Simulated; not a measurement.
Results of PBE (plane waves, PAW) for rock-salt NbC.

Run with plane-wave cutoff 500 eV, 10×14×1 k mesh (along the axes of the cell as run), Fermi–Dirac smearing 0.05 eV, scalar-relativistic PAW data made under PBE.

**Question.** What does this level give for the surface energy of the (110) face and work function of the (110) face?

**Answer.** 
- surface energy of the (110) face: 3.02 J/m²
- work function of the (110) face: 3.87 eV

The slab of 16 atoms is relaxed and unreconstructed.

Static lattice: no zero-point or thermal effects.
